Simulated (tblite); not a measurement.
Input of a run (GFN2-xTB geometry optimisation, gas phase (tblite 0.8.0)), started from a force field or distance geometry:
```
{"job": {"kind": "relax", "xc": "GFN2-xTB", "basis": "xTB"}, "charge": 0, "multiplicity": 1}
C      2.720700     0.221200    -0.376900
C      1.347800    -0.448900    -0.372000
P      0.138600     0.489400     0.650700
C     -1.403000    -0.442200     0.218500
C     -2.647700     0.229600     0.777600
H      3.122100     0.312100     0.631500
H      3.417600    -0.356300    -0.981100
H      2.661500     1.234100    -0.803400
H      0.991100    -0.554400    -1.388300
H      1.448600    -1.463800     0.055400
H     -0.061100     1.580300    -0.238200
H     -1.330900    -1.462000     0.647300
H     -1.493300    -0.546500    -0.850200
H     -2.607700     0.319800     1.859000
H     -2.772000     1.245400     0.354500
H     -3.540000    -0.348900     0.522300
```

Output (eV, eV/Å):
```
step      E/eV     max force
  0    -453.81096    0.710
  1    -453.83841    0.395
  2    -453.84507    0.225
  3    -453.84875    0.156
  4    -453.85099    0.140
  5    -453.85275    0.117
  6    -453.85346    0.067
  7    -453.85385    0.053
  8    -453.85418    0.057
  9    -453.85448    0.068
 10    -453.85468    0.048
 11    -453.85483    0.033
 12    -453.85497    0.029
 13    -453.85511    0.032
 14    -453.85522    0.030
 15    -453.85531    0.020
 16    -453.85536    0.015
 17    -453.85540    0.016
 18    -453.85544    0.017
 19    -453.85550    0.020
 20    -453.85555    0.018
 21    -453.85558    0.015
 22    -453.85560    0.012
 23    -453.85563    0.014
 24    -453.85566    0.019
 25    -453.85569    0.016
 26    -453.85572    0.011
 27    -453.85574    0.012
 28    -453.85577    0.013
 29    -453.85581    0.018
 30    -453.85585    0.016
 31    -453.85590    0.016
 32    -453.85595    0.019
 33    -453.85602    0.020
 34    -453.85608    0.021
 35    -453.85615    0.021
 36    -453.85622    0.025
 37    -453.85632    0.028
 38    -453.85644    0.028
 39    -453.85652    0.020
 40    -453.85656    0.013
 41    -453.85658    0.013
 42    -453.85661    0.015
 43    -453.85663    0.017
 44    -453.85666    0.011
 45    -453.85667    0.009
```

**Question.** Summarise the run.

**Answer.** The energy falls by 1.1 kcal/mol over 45 L-BFGS steps, the largest force on an atom goes from 0.71 to 0.009 eV/Å, and the atoms move by 0.050 Å rms after alignment. The bond that changes most is C2–P3 (sp3 carbon bound to phosphorus to phosphine phosphorus), which lengthens by 0.024 Å. Bonds longer at the end by more than 0.005 Å: 4 of 15; shorter: 5. Among the angles that change most is C2–P3–H11, from 97.8° to 95.2°. The energy never rose by more than 1e-5 eV on the way. The first step brought 60 % of the lowering.

**Question.** What are the final bond lengths?

**Answer.** C1–C2 1.523 Å, C2–P3 1.865 Å, P3–C4 1.865 Å, C4–C5 1.523 Å, C1–H6 1.088 Å, C1–H7 1.089 Å, C1–H8 1.089 Å, C2–H9 1.094 Å, C2–H10 1.095 Å, P3–H11 1.404 Å, C4–H12 1.095 Å, C4–H13 1.094 Å, C5–H14 1.088 Å, C5–H15 1.088 Å, C5–H16 1.089 Å. Numbering counts from 1 in the input's order; the species is `CCPCC`.

Its GFN2-xTB frequencies are all real (lowest 64 cm⁻¹). The numbers are those of one conformer.

Shape of the structure used: `[CH3:1][CH2:2][PH:3][CH2:4][CH3:5]`: C1–C2–P3–C4 169°, C2–P3–C4–C5 -168°.

The numbers are calculated, not measured.
